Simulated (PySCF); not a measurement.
# SiH2F (SMILES F[SiH2]): UMP2/STO-3G

Aim: the vertical ionisation energy of SiH2F at UMP2/STO-3G, from 2 runs. Input form: a Python script.

The calculation is run with PySCF 2.14.0.

8 further runs of the same task are left out: 8 set aside as unsound or not needed.

### Step 1. Starting point

The species is SiH2F (4 atoms), meant as a doublet with charge 0. As SMILES, `F[SiH2]`. The coordinates come from a GFN2-xTB relaxation.

Bond lengths: F1–Si2 1.621 Å, Si2–H3 1.448 Å, Si2–H4 1.448 Å. Angles: F1–Si2–H3 104.7°, F1–Si2–H4 104.7°, H3–Si2–H4 120.2°.

### Step 2. A single-point energy at UMP2/STO-3G

The input, start.xyz:

```xyz
4

F      1.205590     0.647540    -0.425510
Si    -0.122150    -0.264920    -0.246870
H     -1.219930     0.678520    -0.261640
H      0.136490    -1.061140     0.934020
```

The input, calc.py:

```python
# F[SiH2]
from pyscf import gto, mp

mol = gto.Mole()
mol.atom = 'start.xyz'
mol.basis = 'sto-3g'
mol.max_memory = 1860
mol.verbose = 4
mol.spin = 1
mol.build()

mf = mol.UHF()
mf.conv_tol = 1e-10
mf.kernel()
if not mf.converged:
    mf = mf.newton().run(mf.mo_coeff, mf.mo_occ)

pt = mp.MP2(mf, frozen=6).run()
etot = pt.e_tot
print('E(%s) = %.9f' % ('MP2', etot))
```

Started as:

```sh
$ OMP_NUM_THREADS=1 python calc.py
```

Log:

```text
PySCF version 2.14.0

[INPUT] num. atoms = 4
[INPUT] num. electrons = 25
[INPUT] charge = 0
[INPUT] spin (= nelec alpha-beta = 2S) = 1
[INPUT] symmetry False subgroup None
[INPUT] Mole.unit = angstrom
[INPUT] Symbol           X                Y                Z      unit          X                Y                Z       unit  Magmom
[INPUT]  1 F      1.205590000000   0.647540000000  -0.425510000000 AA    2.278234918514   1.223673254701  -0.804097363264 Bohr   0.0
[INPUT]  2 Si    -0.122150000000  -0.264920000000  -0.246870000000 AA   -0.230830046116  -0.500626244920  -0.466516688371 Bohr   0.0
[INPUT]  3 H     -1.219930000000   0.678520000000  -0.261640000000 AA   -2.305333591141   1.282216970040  -0.494427943231 Bohr   0.0
[INPUT]  4 H      0.136490000000  -1.061140000000   0.934020000000 AA    0.257928718742  -2.005263979821   1.765041994866 Bohr   0.0

[... 76 lines left out ...]
converged SCF energy = -384.750053222032  <S^2> = 0.75164274  2S+1 = 2.0016421
[... 1 line left out ...]
******** <class 'pyscf.mp.ump2.UMP2'> ********
nocc = (np.int64(7), np.int64(6)), nmo = (10, 10)
frozen orbitals 6
E(UMP2) = -384.795972372179  E_corr = -0.0459191501473788
E(SCS-UMP2) = -384.801095107006  E_corr = -0.0510418849741157
E_corr(same-spin) = -0.00468587908008341
E_corr(oppo-spin) = -0.0412332710672954
E(MP2) = -384.795972372
```

Wall time 0.81 s (1 thread of Arm Neoverse V2, shared host); peak memory 0.12 GiB.

### Step 3. The singlet cation

The input, run.py:

```python
from pyscf import gto, mp

molecule = gto.M(
    atom=[
    ('F', (1.205590, 0.647540, -0.425510)),
    ('Si', (-0.122150, -0.264920, -0.246870)),
    ('H', (-1.219930, 0.678520, -0.261640)),
    ('H', (0.136490, -1.061140, 0.934020)),
],
    verbose=4,
    max_memory=1860,
    charge=1,
    basis='sto-3g',
    spin=0,
)

mf = molecule.RHF()
mf.conv_tol = 1e-10
mf.kernel()
if not mf.converged:
    mf = mf.newton().run(mf.mo_coeff, mf.mo_occ)

pt = mp.MP2(mf, frozen=6).run()
energy = pt.e_tot
print('E(%s) = %.9f' % ('MP2', energy))
```

Started as:

```sh
$ OMP_NUM_THREADS=1 python run.py
```

Log:

```text
PySCF version 2.14.0

[INPUT] num. atoms = 4
[INPUT] num. electrons = 24
[INPUT] charge = 1
[INPUT] spin (= nelec alpha-beta = 2S) = 0
[INPUT] symmetry False subgroup None
[INPUT] Mole.unit = angstrom
[INPUT] Symbol           X                Y                Z      unit          X                Y                Z       unit  Magmom
[INPUT]  1 F      1.205590000000   0.647540000000  -0.425510000000 AA    2.278234918514   1.223673254701  -0.804097363264 Bohr   0.0
[INPUT]  2 Si    -0.122150000000  -0.264920000000  -0.246870000000 AA   -0.230830046116  -0.500626244920  -0.466516688371 Bohr   0.0
[INPUT]  3 H     -1.219930000000   0.678520000000  -0.261640000000 AA   -2.305333591141   1.282216970040  -0.494427943231 Bohr   0.0
[INPUT]  4 H      0.136490000000  -1.061140000000   0.934020000000 AA    0.257928718742  -2.005263979821   1.765041994866 Bohr   0.0

nuclear repulsion = 55.4994572990351
number of shells = 10
number of NR pGTOs = 48
number of NR cGTOs = 16
basis = sto-3g
ecp = {}

******** <class 'pyscf.scf.hf.RHF'> ********
method = RHF
initial guess = minao
damping factor = 0
level_shift factor = 0
DIIS = <class 'pyscf.scf.diis.CDIIS'>
diis_start_cycle = 1
diis_space = 8
diis_damp = 0
SCF conv_tol = 1e-10
SCF conv_tol_grad = None
SCF max_cycles = 50
direct_scf = True
direct_scf_tol = 1e-13
Set gradient conv threshold to 1e-05
Initial guess from minao.
init E= -384.357279442484
  HOMO = -0.394726462565273  LUMO = -0.0451298248056645  gap/eV = 9.51301
cycle= 1 E= -384.432925529767  delta_E= -0.0756  |g|= 0.417  |ddm|= 2.14
  HOMO = -0.55265038656207  LUMO = -0.24326144127395  gap/eV = 8.41890
cycle= 2 E= -384.511229945232  delta_E= -0.0783  |g|= 0.224  |ddm|= 1.09
  HOMO = -0.707870915499321  LUMO = -0.210532431939157  gap/eV = 13.53327
cycle= 3 E= -384.530126080243  delta_E= -0.0189  |g|= 0.0292  |ddm|= 0.334
  HOMO = -0.710174742010119  LUMO = -0.198614299018234  gap/eV = 13.92027
cycle= 4 E= -384.530925318956  delta_E= -0.000799  |g|= 0.01  |ddm|= 0.081
  HOMO = -0.710588894939892  LUMO = -0.200563497007853  gap/eV = 13.87850
cycle= 5 E= -384.53107280814  delta_E= -0.000147  |g|= 0.00442  |ddm|= 0.036
  HOMO = -0.710207699847184  LUMO = -0.200643247321552  gap/eV = 13.86596
cycle= 6 E= -384.531106492047  delta_E= -3.37e-05  |g|= 0.000526  |ddm|= 0.0244
  HOMO = -0.710203552314814  LUMO = -0.200546384040771  gap/eV = 13.86848
cycle= 7 E= -384.531106874973  delta_E= -3.83e-07  |g|= 0.000141  |ddm|= 0.00219
  HOMO = -0.710185565880748  LUMO = -0.200570382307849  gap/eV = 13.86734
cycle= 8 E= -384.531106902859  delta_E= -2.79e-08  |g|= 4.69e-05  |ddm|= 0.000637
  HOMO = -0.710182127361412  LUMO = -0.200575303581221  gap/eV = 13.86711
cycle= 9 E= -384.531106905874  delta_E= -3.01e-09  |g|= 1.05e-05  |ddm|= 0.000217
  HOMO = -0.71017874983469  LUMO = -0.200576205791524  gap/eV = 13.86699
cycle= 10 E= -384.53110690602  delta_E= -1.46e-10  |g|= 2.19e-06  |ddm|= 4.68e-05
  HOMO = -0.710178577091398  LUMO = -0.200575835051782  gap/eV = 13.86700
cycle= 11 E= -384.531106906028  delta_E= -8.19e-12  |g|= 1.35e-07  |ddm|= 1.15e-05
  HOMO = -0.71017858810873  LUMO = -0.200575880529126  gap/eV = 13.86700
Extra cycle  E= -384.531106906028  delta_E= -5.68e-13  |g|= 3.98e-08  |ddm|= 2.66e-07
converged SCF energy = -384.531106906028

******** <class 'pyscf.mp.mp2.RMP2'> ********
nocc = 6, nmo = 10
frozen orbitals 6
E(RMP2) = -384.603182472973  E_corr = -0.0720755669440969
E(SCS-RMP2) = -384.608411736589  E_corr = -0.0773048305603594
E_corr(same-spin) = -0.0105990574298734
E_corr(oppo-spin) = -0.0614765095142235
E(MP2) = -384.603182473
```

Wall time 0.72 s (1 thread of Arm Neoverse V2, shared host); peak memory 0.12 GiB.

### Step 4. Results

Level: UMP2/STO-3G, 6 core orbitals frozen.

| quantity | value |
| --- | --- |
| doublet SiH2F: total energy | -384.79597 Eh |
| doublet SiH2F: dipole moment (Hartree–Fock density) | 1.53 D |
| doublet SiH2F: HOMO energy (Hartree–Fock orbitals) (highest over α and β) | -6.36 eV |
| doublet SiH2F: LUMO energy (Hartree–Fock orbitals) (lowest over α and β) | 6.27 eV |
| doublet SiH2F: correlation energy (6 core orbitals frozen) | -45.9 mEh |
| doublet SiH2F: ⟨S²⟩ of the reference determinant | 0.752 |
| singlet cation: total energy | -384.60318 Eh |
| singlet cation: HOMO energy (Hartree–Fock orbitals) | -19.32 eV |
| singlet cation: LUMO energy (Hartree–Fock orbitals) | -5.46 eV |
| singlet cation: HOMO–LUMO gap (Hartree–Fock orbitals) | 13.87 eV |
| singlet cation: correlation energy (6 core orbitals frozen) | -72.1 mEh |
| vertical ionisation energy (to the singlet cation) | 5.246 eV |

In words: The vertical ionisation energy comes to 5.25 eV (506 kJ/mol). Only the singlet of the ionised species was computed; a triplet could lie lower. In a minimal basis such a difference can be off by several eV, whatever the method. Mulliken charges (doublet SiH2F) of the mean-field density run from -0.33 on F1 to +0.66 on Si2; they depend strongly on the basis. Mulliken charges (singlet cation) of the mean-field density run from -0.17 on F1 to +1.14 on Si2.
